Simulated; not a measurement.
Job for the program: R-wB97M-V/def2-TZVPPD on C2H4 (SMILES C=C). Files ending in .json are basis or fitting sets from the Basis Set Exchange.

Input:
```yaml
crystal:
  periodic: [false, false, false]
  atoms:
    - {symbol: C, position_ang: [-0.59843565, -0.09265139, -0.06241815]}
    - {symbol: C, position_ang: [0.72115646, 0.00542229, 0.00956969]}
    - {symbol: H, position_ang: [-1.22991201, 0.78381028, -0.14477628]}
    - {symbol: H, position_ang: [-1.09910985, -1.05316677, -0.04231906]}
    - {symbol: H, position_ang: [1.35262203, -0.87117569, 0.09082696]}
    - {symbol: H, position_ang: [1.22190329, 0.96588439, -0.01056249]}
basis:
  gaussian:
    orbitals: def2-TZVPPD.json
hamiltonian:
  xc: {name: wB97M-V}
scf: {lower_state_search: off}
```

It printed:

```
WARN dft: RAYON_NUM_THREADS=1 ignored (pool sized by the plan → 1); use --threads N
Functional definition: wB97M-V
these checks for a lower state are left out or cut short: stability, starts, cluster_reference, orbital_swaps, neighbouring_geometries, increment
integrals: 0.04 GiB planned
584 factors; their error is unknown
integrals: 0.07 GiB planned
198 factors; integrals over basis functions are off by at most 2.7e-5 eV
mean field: 0.53 GiB planned
mean field evaluation 1: about -2135.3549 eV, gradient 3.4e1 eV
mean field evaluation 2: about -2136.7671 eV, gradient 2.3e1 eV
mean field evaluation 4: about -2137.9598 eV, gradient 1.1e-1 eV
mean field evaluation 8: about -2137.9506 eV, gradient 5.3e-2 eV
mean field evaluation 16: about -2137.9506 eV, gradient 9.9e-7 eV
mean field -2137.95061070 eV, -78.5682357882 hartree, gradient 1.0e-6 eV, S^2 0.000000; 0 other end points of the search recorded, 0 dependent functions left out
reference -2137.95064938 eV, -78.5682372096 hartree; 8, 8 occupied and 134, 134 virtual orbitals, 584 factors
Total energy: -2137.95064938 eV, -78.5682372096 hartree
Checks for a lower state left out: stability, starts, cluster_reference, orbital_swaps, neighbouring_geometries, increment
```

Self-consistency was reached.

Cost: around 1.7 core-seconds (rough).
